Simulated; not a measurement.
in.yaml

```yaml
crystal:
  periodic: [false, false, false]
  atoms:
    - {symbol: Al, position_ang: [0.084376, 0.005225, 1.730898]}
    - {symbol: C, position_ang: [-0.080498, 0.013599, -0.282809]}
    - {symbol: N, position_ang: [-0.003878, -0.018825, -1.448089]}
basis:
  gaussian: {orbitals: cc-pVDZ, fitting: {mean_field: def2-universal-jkfit}}
correlation: {method: sc_nevpt2, electrons: outside_noble_gas, active_space: {window: {electrons: 2, orbitals: 2}}}
scf: {omitted_lower_state_checks: [cluster_reference]}
magnetization: {spin_polarized: true, initial_magnetization: 0}
```

```sh
$ dft run in.yaml --threads 1 --pin off --events-out ev --progress --plain --max-ram 2393MiB
```

(1) One thing in this input was set wrong on purpose, beside settings that are merely unusual. What is the gravest fault, and what does the program do?

## Answers

(1) Active space on unrestricted orbitals. How the run ends: refused.
```
Error: invalid value for `correlation.active_space`: it starts from restricted Hartree–Fock orbitals; set hamiltonian.xc: hf without magnetization.spin_polarized
```

Timing: the calculation behind this (3 atoms in its input) lasted 0.03 s of wall time on one thread of Intel Xeon at 2.5 GHz. The host was shared with other jobs. The program was a development build.
